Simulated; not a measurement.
Results of PBEsol-D3(BJ) (PAW) for chalcopyrite AgAlS₂.

Settings: plane-wave cutoff 520 eV, 8×8×8 k mesh, Fermi–Dirac smearing 0.01 eV, no spin polarisation, scalar-relativistic PAW data made under PBE.

A third-order Birch–Murnaghan fit to the energies gives V0 = 20.090 Å³/atom, B0 = 80.5 GPa, B′ = 4.6.

| V (Å³/atom) | P (GPa) |
|---|---|
| 19.287 | ? |
| 19.688 | ? |
| 20.090 | 0.00 |
| 20.492 | -1.52 |
| 20.894 | ? |

Problem. Estimate the withheld pressures from this fit; the answers are the runs' own values.

Solution. 
- 19.287, P (GPa): 3.61
- 19.688, P (GPa): 1.70
- 20.894, P (GPa): -2.88

The formula P = (3/2) B0 (x^(7/3) − x^(5/3)) [1 + (3/4)(B′ − 4)(x^(2/3) − 1)] with x = V0/V meets the computed pressures within 0.01 GPa when these rounded values are put in.

Shape and atoms are relaxed at each volume.

Note: the bulk modulus comes from volumes at which shape and atoms were relaxed.

Static lattice: no zero-point or thermal effects.
